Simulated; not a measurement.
System: rock-salt HfN. Method: LDA (PAW).

Settings: plane-wave cutoff 520 eV, 24×24×24 k mesh, Fermi–Dirac smearing of the program's default width, scalar-relativistic PAW data made under PBE.

Computed at the level's own relaxed cell.

Hill averages of the elastic tensor: K = 301.7 GPa, G = 175.4 GPa. Volume 11.147 Å³/atom, mean atomic mass 96.248 u.

Problem. Work out the density, the sound velocities of a polycrystal and the elastic Debye temperature, and Pugh's ratio at this level.

Solution. ρ = 1.66054 × 96.248/11.147 = 14.338 g/cm³. v_l = √[(K + 4G/3)/ρ] = 6.112 km/s and v_t = √(G/ρ) = 3.498 km/s. The mean follows from 3/v_m³ = 1/v_l³ + 2/v_t³: v_m = 3.886 km/s. Θ_D = (ħ/k_B) v_m (6π²/V)^(1/3) = 76.38 K Å s/km × 3.886 × 1.7449 Å⁻¹ = 518 K, counting all atoms of the cell. K/G = 1.72, to be set beside Pugh's rough bound of 1.75 between brittle and ductile metals.
